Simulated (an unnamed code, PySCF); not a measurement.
C2F4 (SMILES FC(F)=C(F)F): values from several kinds of calculation

```json
[
 {"quantity": "dipole moment", "value": "0.00 D", "level": "HF/def2-TZVP, PySCF", "conditions": "[1]"},
 {"quantity": "dipole moment", "value": "0.00 D", "level": "PBE/def2-TZVP, PySCF", "conditions": "[1]"},
 {"quantity": "dipole moment", "value": "0.00 D", "level": "PBE/def2-TZVP, PySCF", "conditions": "[2]"},
 {"quantity": "dipole moment", "value": "0.00 D", "level": "PBE0/def2-TZVP, PySCF", "conditions": "[2]"},
 {"quantity": "highest occupied level", "value": "-10.89 eV", "level": "HF/def2-TZVP, PySCF", "conditions": "[1]"},
 {"quantity": "highest occupied level", "value": "-6.05 eV", "level": "PBE/def2-TZVP, PySCF", "conditions": "[1]"},
 {"quantity": "highest occupied level", "value": "-6.06 eV", "level": "PBE/def2-TZVP, PySCF", "conditions": "[2]"},
 {"quantity": "highest occupied level", "value": "-7.55 eV", "level": "PBE0/def2-TZVP, PySCF", "conditions": "[2]"},
 {"quantity": "mean static polarisability", "value": "24.8 bohr³", "level": "HF/def2-TZVP, PySCF", "conditions": "[1]"},
 {"quantity": "mean static polarisability", "value": "27.6 bohr³", "level": "PBE/def2-TZVP, PySCF", "conditions": "[1]"},
 {"quantity": "mean static polarisability", "value": "27.6 bohr³", "level": "PBE/def2-TZVP, PySCF", "conditions": "[2]"},
 {"quantity": "mean static polarisability", "value": "26.5 bohr³", "level": "PBE0/def2-TZVP, PySCF", "conditions": "[2]"},
 {"quantity": "orbital gap", "value": "15.55 eV", "level": "HF/def2-TZVP, PySCF", "conditions": "[1]"},
 {"quantity": "orbital gap", "value": "5.73 eV", "level": "PBE/def2-TZVP, PySCF", "conditions": "[1]"},
 {"quantity": "orbital gap", "value": "5.75 eV", "level": "PBE/def2-TZVP, PySCF", "conditions": "[2]"},
 {"quantity": "orbital gap", "value": "8.27 eV", "level": "PBE0/def2-TZVP, PySCF", "conditions": "[2]"},
 {"quantity": "atomisation energy", "value": "589.8 kcal/mol", "level": "CCSD(T)/CBS(cc-pVTZ,cc-pVQZ) + [CCSDT(Q) - CCSD(T)]/cc-pVDZ + core + X2C, the unnamed code", "conditions": "[3]"},
 {"quantity": "atomisation energy De", "value": "2457.7 kJ/mol", "level": "RI-MP2/CBS(cc-pVTZ,cc-pVQZ)+[CCSD(T)-MP2]/cc-pVTZ, the unnamed code", "conditions": "[4]"},
 {"quantity": "dipole moment", "value": "0.0 D", "level": "measured (NIST CCCBDB, as tabulated in the package chemicals)", "conditions": "[5]"}
]
```

[1] gas phase, geometry r2SCAN-D4/def2-SVP. [2] gas phase, geometry B3LYP-D3(BJ)/def2-SVP. [3] electronic, to ground-state atoms. No spin-orbit coupling. [4] geometry B3LYP-D3(BJ)/def2-TZVP (unnamed code). Frozen core, no spin-orbit coupling. [5] gas phase.

Levels differ between rows, so values are not all on one footing.
